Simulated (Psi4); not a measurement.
# UTPSS/aug-cc-pVDZ run of [C2H2Cl2]+ (SMILES [CH2+][C](Cl)Cl)

What is the vertical doublet–quartet gap of [C2H2Cl2]+ at UTPSS/aug-cc-pVDZ? 

The calculation is run with Psi4 1.11.

### Step 1. The molecule

[C2H2Cl2]+ has 6 atoms, charge +1, and is taken as a doublet. SMILES: `[CH2+][C](Cl)Cl`. The shape is that of a GFN2-xTB optimisation. This is one conformer, not always the lowest.

Bond lengths: C1–C2 1.367 Å, C2–Cl3 1.696 Å, C2–Cl4 1.696 Å, C1–H5 1.084 Å, C1–H6 1.083 Å. Angles: C1–C2–Cl3 121.1°, C1–C2–Cl4 121.1°, Cl3–C2–Cl4 117.8°, C2–C1–H5 121.2°, C2–C1–H6 121.3°, H5–C1–H6 117.5°.

### Step 2. A single-point energy at UTPSS/aug-cc-pVDZ

File calc.in:

```
memory 1600 mb

molecule geom {
  1 2
  C      0.019560     0.788170    -0.001230
  C     -0.014450    -0.578490     0.001010
  Cl     0.272620    -1.459680     1.421360
  Cl    -0.344760    -1.449540    -1.416220
  H     -0.162880     1.352790    -0.907940
  H      0.229910     1.346750     0.903020
  symmetry c1
}

set {
  basis                aug-cc-pVDZ
  reference            uks
  puream               true
  e_convergence        1e-09
  d_convergence        1e-08
  scf_type             pk
  dft_radial_points    99
  dft_spherical_points 590
  maxiter              200
}

e, wfn = energy('tpss', return_wfn=True)
oeprop(wfn, 'WIBERG_LOWDIN_INDICES', 'MULLIKEN_CHARGES', 'MAYER_INDICES')
```

Launch:

```console
$ psi4 -n 1 calc.in calc.out
```

calc.out:

```text
Psi4 1.11 release

   => Loading Basis Set <=

    Name: AUG-CC-PVDZ
    Role: ORBITAL
    Keyword: BASIS

         ---------------------------------------------------------
                                   SCF
                              UKS Reference
                        1 Threads,   1525 MiB Core
         ---------------------------------------------------------

  ==> Geometry <==

    Molecular point group: c1
    Full point group: C1

    Geometry (in Angstrom), charge = 1, multiplicity = 2:

       Center              X                  Y                   Z               Mass
    ------------   -----------------  -----------------  -----------------  -----------------
         C            0.044507314347     1.793817600140    -0.003024011297    12.000000000000
         C            0.010497314347     0.427157600140    -0.000784011297    12.000000000000
         CL           0.297567314347    -0.454032399860     1.419565988703    34.968852682000
         CL          -0.319812685653    -0.443892399860    -1.418014011297    34.968852682000
         H           -0.137932685653     2.358437600140    -0.909734011297     1.007825032230
         H            0.254857314347     2.352397600140     0.901225988703     1.007825032230

  Running in c1 symmetry.

  Rotational constants: A =      0.25494  B =      0.11300  C =      0.07830 [cm^-1]
  Rotational constants: A =   7642.92923  B =   3387.74309  C =   2347.29852 [MHz]
  Nuclear repulsion =  190.955484508125068

  Charge       = 1
  Multiplicity = 2
  Electrons    = 47
  Nalpha       = 24
  Nbeta        = 23

  ==> Algorithm <==

  SCF Algorithm Type is PK.
  DIIS enabled.
  MOM disabled.
  Fractional occupation disabled.
  Guess Type is SAD.
  Energy threshold   = 1.00e-09
  Density threshold  = 1.00e-08
  Integral threshold = 1.00e-12

  ==> Primary Basis <==

  Basis Set: AUG-CC-PVDZ
    Blend: AUG-CC-PVDZ
    Number of shells: 50
    Number of basis functions: 118
    Number of Cartesian functions: 126
    Spherical Harmonics?: true
    Max angular momentum: 2

  ==> DFT Potential <==

   => LibXC <=

    Version 7.1.2

   => Composite Functional: TPSS <=

    TPSS Meta-GGA XC Functional

    Deriv               =              1
    GGA                 =           TRUE
    Meta                =           TRUE

    Exchange Hybrid     =          FALSE
    MP2 Hybrid          =          FALSE

   => Exchange Functionals <=

    1.0000   XC_MGGA_X_TPSS

   => Correlation Functionals <=

    1.0000   XC_MGGA_C_TPSS

   => LibXC Density Thresholds  <==

    XC_MGGA_C_TPSS:  1.00E-15
    XC_MGGA_X_TPSS:  1.00E-15

   => Molecular Quadrature <=

    Radial Scheme          =       TREUTLER
    Pruning Scheme         =           NONE
    Nuclear Scheme         =       TREUTLER

    Blocking Scheme        =         OCTREE
    BS radius alpha        =              1
    Pruning alpha          =              1
    Radial Points          =             99
    Spherical Points       =            590
    Total Points           =         336972
    Total Blocks           =           2491
    Max Points             =            256
    Max Functions          =            118
    Weights Tolerance      =       1.00E-15

  ==> Integral Setup <==

  Using in-core PK algorithm.
   Calculation information:
      Number of atoms:                   6
      Number of AO shells:              50
      Number of primitives:            170
      Number of atomic orbitals:       126
      Number of basis functions:       118

      Integral cutoff                 1.00e-12
      Number of threads:                 1

  Performing in-core PK
  Using 49301462 doubles for integral storage.
  We computed 810998 shell quartets total.
  Whereas there are 813450 unique shell quartets.

  ==> DiskJK: Disk-Based J/K Matrices <==

    J tasked:                  Yes
    K tasked:                   No
    wK tasked:                  No
    Memory [MiB]:             1029
    Schwarz Cutoff:          1E-12

  Cached 4.0% of DFT collocation blocks in 0.113 [GiB].

  Minimum eigenvalue in the overlap matrix is 1.1607720402E-04.
  Reciprocal condition number of the overlap matrix is 1.3101854493E-05.
    Using symmetric orthogonalization.

  ==> Pre-Iterations <==

  SCF Guess: Superposition of Atomic Densities via on-the-fly atomic UHF (no occupation information).

   -------------------------
    Irrep   Nso     Nmo
   -------------------------
     A        118     118
   -------------------------
    Total     118     118
   -------------------------

  ==> Iterations <==

                        Total Energy        Delta E     RMS |[F,P]|

   @UKS iter SAD:  -997.69226361853930   -9.97692e+02   0.00000e+00
   @UKS iter   1:  -996.87185968339156    8.20404e-01   8.41401e-03 DIIS/ADIIS
   @UKS iter   2:  -994.20432785771402    2.66753e+00   1.68468e-02 DIIS/ADIIS
   @UKS iter   3:  -997.41274779745925   -3.20842e+00   3.55138e-03 DIIS/ADIIS
   @UKS iter   4:  -997.47574039551614   -6.29926e-02   2.22505e-03 DIIS/ADIIS
   @UKS iter   5:  -997.51276775421411   -3.70274e-02   6.82673e-04 DIIS/ADIIS
   @UKS iter   6:  -997.51618824159823   -3.42049e-03   2.25968e-04 DIIS/ADIIS
   @UKS iter   7:  -997.51665489028323   -4.66649e-04   5.89093e-05 DIIS
   @UKS iter   8:  -997.51669219959263   -3.73093e-05   2.60270e-05 DIIS
   @UKS iter   9:  -997.51670091275344   -8.71316e-06   7.67908e-06 DIIS
   @UKS iter  10:  -997.51670152411748   -6.11364e-07   3.27766e-06 DIIS
   @UKS iter  11:  -997.51670143912054    8.49969e-08   4.38065e-06 DIIS
   @UKS iter  12:  -997.51670164830978   -2.09189e-07   4.18279e-07 DIIS
   @UKS iter  13:  -997.51670164985774   -1.54796e-09   1.34149e-07 DIIS
   @UKS iter  14:  -997.51670165002895   -1.71212e-10   2.25206e-08 DIIS
   @UKS iter  15:  -997.51670165003361   -4.66116e-12   6.79009e-09 DIIS
  Energy and wave function converged.

  ==> Post-Iterations <==

   Electrons on quadrature grid:
      Nalpha   =   24.0000002127 ; deviation = 2.127e-07
      Nbeta    =   23.0000002512 ; deviation = 2.512e-07
      Ntotal   =   47.0000004639 ; deviation = 4.639e-07

   @Spin Contamination Metric:   3.605322864E-03
   @S^2 Expected:                7.500000000E-01
   @S^2 Observed:                7.536053229E-01
   @S   Expected:                5.000000000E-01
   @S   Observed:                5.000000000E-01

    Orbital Energies [Eh]
    ---------------------

    Alpha Occupied:

       1A   -101.283278     2A   -101.283268     3A    -10.391977
       4A    -10.309751     5A     -9.519259     6A     -9.519240
       7A     -7.299601     8A     -7.299590     9A     -7.292055
      10A     -7.292049    11A     -7.285878    12A     -7.285869
      13A     -1.125173    14A     -1.037382    15A     -0.965475
      16A     -0.781651    17A     -0.705771    18A     -0.687678
      19A     -0.635942    20A     -0.618512    21A     -0.545394
      22A     -0.543819    23A     -0.517082    24A     -0.501022

    Alpha Virtual:

      25A     -0.322899    26A     -0.255457    27A     -0.211692
      28A     -0.166926    29A     -0.128656    30A     -0.117142
      31A     -0.103487    32A     -0.088847    33A     -0.081674
      34A     -0.067335    35A     -0.062817    36A     -0.056152
      37A     -0.044995    38A     -0.035209    39A     -0.023522
      40A     -0.020944    41A     -0.018010    42A     -0.002697
      43A     -0.002648    44A     -0.002318    45A      0.004059
      46A      0.026976    47A      0.047458    48A      0.051083
      49A      0.070477    50A      0.095967    51A      0.122717
      52A      0.125010    53A      0.143419    54A      0.149213
      55A      0.149808    56A      0.150947    57A      0.193896
      58A      0.199134    59A      0.224070    60A      0.256225
      61A      0.259234    62A      0.287242    63A      0.296252
      64A      0.297201    65A      0.305592    66A      0.328870
      67A      0.328947    68A      0.360429    69A      0.388610
      70A      0.394388    71A      0.395889    72A      0.420258
      73A      0.471388    74A      0.493452    75A      0.548577
      76A      0.570284    77A      0.596474    78A      0.608818
      79A      0.615068    80A      0.630053    81A      0.686653
      82A      0.692986    83A      0.757930    84A      0.817926
      85A      0.841995    86A      0.846897    87A      0.878656
      88A      0.879387    89A      0.925395    90A      0.935288
      91A      0.944746    92A      0.955582    93A      0.956694
      94A      0.980729    95A      0.987173    96A      1.037165
      97A      1.061079    98A      1.114786    99A      1.136041
     100A      1.167299   101A      1.225944   102A      1.342909
     103A      1.384840   104A      1.405217   105A      1.413160
     106A      1.514278   107A      1.580537   108A      1.610063
     109A      1.696417   110A      1.712089   111A      1.746399
     112A      1.753262   113A      1.804460   114A      2.037820
     115A      2.062732   116A      2.138566   117A      2.527254
     118A      2.652803

    Beta Occupied:

       1A   -101.282073     2A   -101.282062     3A    -10.390414
       4A    -10.300117     5A     -9.518213     6A     -9.518193
       7A     -7.298980     8A     -7.298969     9A     -7.288667
      10A     -7.288659    11A     -7.285248    12A     -7.285239
      13A     -1.118447    14A     -1.031261    15A     -0.944643
      16A     -0.772987    17A     -0.700724    18A     -0.682345
      19A     -0.615632    20A     -0.615150    21A     -0.540418
      22A     -0.530353    23A     -0.514438

    Beta Virtual:

      24A     -0.454131    25A     -0.282594    26A     -0.250888
      27A     -0.206886    28A     -0.162902    29A     -0.123655
      30A     -0.115692    31A     -0.095430    32A     -0.082958
      33A     -0.079376    34A     -0.065114    35A     -0.055685
      36A     -0.053295    37A     -0.040032    38A     -0.032924
      39A     -0.020843    40A     -0.019771    41A     -0.013123
      42A     -0.001294    43A      0.000873    44A      0.004106
      45A      0.011499    46A      0.033356    47A      0.049569
      48A      0.053727    49A      0.076327    50A      0.098141
      51A      0.127091    52A      0.128699    53A      0.149780
      54A      0.157514    55A      0.157813    56A      0.158720
      57A      0.197852    58A      0.208849    59A      0.236552
      60A      0.256957    61A      0.268878    62A      0.293336
      63A      0.299221    64A      0.307576    65A      0.308556
      66A      0.340511    67A      0.340968    68A      0.366256
      69A      0.390807    70A      0.399830    71A      0.402345
      72A      0.444800    73A      0.473716    74A      0.501967
      75A      0.550855    76A      0.577156    77A      0.600454
      78A      0.612861    79A      0.630281    80A      0.641501
      81A      0.694089    82A      0.701827    83A      0.761770
      84A      0.821732    85A      0.852737    86A      0.853692
      87A      0.885498    88A      0.886501    89A      0.932623
      90A      0.943169    91A      0.951428    92A      0.960727
      93A      0.963817    94A      0.988177    95A      0.991165
      96A      1.040031    97A      1.088438    98A      1.131900
      99A      1.162461   100A      1.187157   101A      1.235790
     102A      1.362696   103A      1.397808   104A      1.425521
     105A      1.427450   106A      1.536975   107A      1.589058
     108A      1.639778   109A      1.705674   110A      1.738560
     111A      1.770643   112A      1.778225   113A      1.819926
     114A      2.054711   115A      2.079988   116A      2.153775
     117A      2.569236   118A      2.678376

    Final Occupation by Irrep:
              A
    DOCC [    23 ]
    SOCC [     1 ]
    NA   [    24 ]
    NB   [    23 ]

  @UKS Final Energy:  -997.51670165003361

   => Energetics <=

    Nuclear Repulsion Energy =            190.9554845081250676
    One-Electron Energy =               -1741.9115555316552673
    Two-Electron Energy =                 621.2453690741460832
    DFT Exchange-Correlation Energy =     -67.8059997006494655
    Empirical Dispersion Energy =           0.0000000000000000
    VV10 Nonlocal Energy =                  0.0000000000000000
    Total Energy =                       -997.5167016500336103

  UHF NO Occupations:
  HONO-2 :   22  A 1.9993856
  HONO-1 :   23  A 1.9991624
  HONO-0 :   24  A 1.0000000
  LUNO+0 :   25  A 0.0008376
  LUNO+1 :   26  A 0.0006144
  LUNO+2 :   27  A 0.0001425
  LUNO+3 :   28  A 0.0000759

Computation Completed

Properties will be evaluated at   0.000000,   0.000000,   0.000000 [a0]

Properties computed using the SCF density matrix

 Multipole Moments:

 ------------------------------------------------------------------------------------
     Multipole            Electronic (a.u.)      Nuclear  (a.u.)        Total (a.u.)
 ------------------------------------------------------------------------------------

 L = 1.  Multiply by 2.5417464519 to convert [e a0] to [Debye]
 Dipole X            :         -0.0974909            0.1299774            0.0324865
 Dipole Y            :         -3.9296263            5.2382543            1.3086281
 Dipole Z            :          0.0071053           -0.0093967           -0.0022914
 Magnitude           :                                                    1.3090332

 ------------------------------------------------------------------------------------

	total time  =         89 seconds =       1.48 minutes

Properties will be evaluated at   0.000000,   0.000000,   0.000000 [a0]
OEProp: No title given, name of density matrix used for the following properties is 'SCF alpha density'
  Mulliken Charges: (a.u.)
   Center  Symbol    Alpha    Beta     Spin     Total
       1     C     2.82412  2.22477  0.59936  0.95111
       2     C     2.96432  2.88419  0.08013  0.15149
       3    CL     8.52005  8.32837  0.19168  0.15158
       4    CL     8.52005  8.32847  0.19158  0.15147
       5     H     0.58557  0.61695 -0.03138 -0.20252
       6     H     0.58588  0.61725 -0.03137 -0.20313

   Total alpha = 24.00000, Total beta = 23.00000, Total charge =  1.00000

  Mayer Bond Indices:

  Total Bond Index:
  Irrep: 1 Size: 6 x 6

                 1                   2                   3                   4                   5

    1     0.00000000000000     0.68082431888674    -0.08794841633142    -0.08784556341619     0.90191714820137
    2     0.68082431888674     0.00000000000000     1.16081569848593     1.16048652885803    -0.07805305974917
    3    -0.08794841633142     1.16081569848593     0.00000000000000     0.11354555426717     0.04016122429290
    4    -0.08784556341619     1.16048652885803     0.11354555426717     0.00000000000000    -0.01724209667692
    5     0.90191714820137    -0.07805305974917     0.04016122429290    -0.01724209667692     0.00000000000000
    6     0.90205873600225    -0.07829668834845    -0.01717769871931     0.04017532394088    -0.18092775864965

                 6

    1     0.90205873600225
    2    -0.07829668834845
    3    -0.01717769871931
    4     0.04017532394088
    5    -0.18092775864965
    6     0.00000000000000

  Alpha Contribution:
  Irrep: 1 Size: 6 x 6

                 1                   2                   3                   4                   5

    1     0.00000000000000     0.51801854888077    -0.04242596035017    -0.04235008072192     0.46823564817218
    2     0.51801854888077     0.00000000000000     0.50797008174149     0.50783527908697    -0.04454789561614
    3    -0.04242596035017     0.50797008174149     0.00000000000000     0.00612926870120     0.02083784557089
    4    -0.04235008072192     0.50783527908697     0.00612926870120     0.00000000000000    -0.01030077335586
    5     0.46823564817218    -0.04454789561614     0.02083784557089    -0.01030077335586     0.00000000000000
    6     0.46832330785666    -0.04465831346012    -0.01026864710367     0.02084428055442    -0.08868569198448

                 6

    1     0.46832330785666
    2    -0.04465831346012
    3    -0.01026864710367
    4     0.02084428055442
    5    -0.08868569198448
    6     0.00000000000000

  Beta Contribution:
  Irrep: 1 Size: 6 x 6

                 1                   2                   3                   4                   5

    1     0.00000000000000     0.16280577000597    -0.04552245598124    -0.04549548269427     0.43368150002919
    2     0.16280577000597     0.00000000000000     0.65284561674445     0.65265124977106    -0.03350516413303
    3    -0.04552245598124     0.65284561674445     0.00000000000000     0.10741628556597     0.01932337872202
    4    -0.04549548269427     0.65265124977106     0.10741628556597     0.00000000000000    -0.00694132332106
    5     0.43368150002919    -0.03350516413303     0.01932337872202    -0.00694132332106     0.00000000000000
    6     0.43373542814559    -0.03363837488834    -0.00690905161564     0.01933104338646    -0.09224206666517

                 6

    1     0.43373542814559
    2    -0.03363837488834
    3    -0.00690905161564
    4     0.01933104338646
    5    -0.09224206666517
    6     0.00000000000000

  Atomic Valences:

 #  #
 Irrep: 1
      1:    2.309006223342744
      2:    2.845776798133079
      3:    1.209396361995276
      4:    1.209119746972967
      5:    0.665855457418527
      6:    0.665831914225711

  Wiberg Bond Indices using Orthogonal Lowdin Orbitals:

  Total Bond Index:
  Irrep: 1 Size: 6 x 6

                 1                   2                   3                   4                   5

    1     0.00000000000000     1.77330466189135     0.40929640640990     0.40912629984380     0.89822995778821
    2     1.77330466189135     0.00000000000000     2.22553959806383     2.22555375242854     0.24704209027016
    3     0.40929640640990     2.22553959806383     0.00000000000000     0.37171832162289     0.03256790256300
    4     0.40912629984380     2.22555375242854     0.37171832162289     0.00000000000000     0.05077192967752
    5     0.89822995778821     0.24704209027016     0.03256790256300     0.05077192967752     0.00000000000000
    6     0.89834450898511     0.24699326163822     0.05074534292797     0.03254701152877     0.15304333368058

                 6

    1     0.89834450898511
    2     0.24699326163822
    3     0.05074534292797
    4     0.03254701152877
    5     0.15304333368058
    6     0.00000000000000

  Alpha Contribution:
  Irrep: 1 Size: 6 x 6

                 1                   2                   3                   4                   5

    1     0.00000000000000     1.03346067937798     0.20531334334004     0.20524019186714     0.46523217320762
    2     1.03346067937798     0.00000000000000     1.08603115249836     1.08605896007540     0.13384076091235
    3     0.20531334334004     1.08603115249836     0.00000000000000     0.13761103972963     0.01723175852394
    4     0.20524019186714     1.08605896007540     0.13761103972963     0.00000000000000     0.02431386203539
    5     0.46523217320762     0.13384076091235     0.01723175852394     0.02431386203539     0.00000000000000
    6     0.46529506352397     0.13382104539212     0.02430094133472     0.01722330527186     0.07710220090856

                 6

    1     0.46529506352397
    2     0.13382104539212
    3     0.02430094133472
    4     0.01722330527186
    5     0.07710220090856
    6     0.00000000000000

  Beta Contribution:
  Irrep: 1 Size: 6 x 6

                 1                   2                   3                   4                   5

    1     0.00000000000000     0.73984398251337     0.20398306306986     0.20388610797666     0.43299778458058
    2     0.73984398251337     0.00000000000000     1.13950844556548     1.13949479235314     0.11320132935782
    3     0.20398306306986     1.13950844556548     0.00000000000000     0.23410728189326     0.01533614403905
    4     0.20388610797666     1.13949479235314     0.23410728189326     0.00000000000000     0.02645806764213
    5     0.43299778458058     0.11320132935782     0.01533614403905     0.02645806764213     0.00000000000000
    6     0.43304944546114     0.11317221624610     0.02644440159325     0.01532370625692     0.07594113277203

                 6

    1     0.43304944546114
    2     0.11317221624610
    3     0.02644440159325
    4     0.01532370625692
    5     0.07594113277203
    6     0.00000000000000

  Atomic Valences:

 #  #
 Irrep: 1
      1:    4.388301834918358
      2:    6.718433364292105
      3:    3.089867571587584
      4:    3.089717315101518
      5:    1.381655213979463
      6:    1.381673458760652

    Psi4 run time: 0:01:29.01
```

It took 90 s on 1 thread of AMD EPYC 9R45 (Zen 5), shared host; peak memory 0.8 GiB.

[end of part 1 of 2]
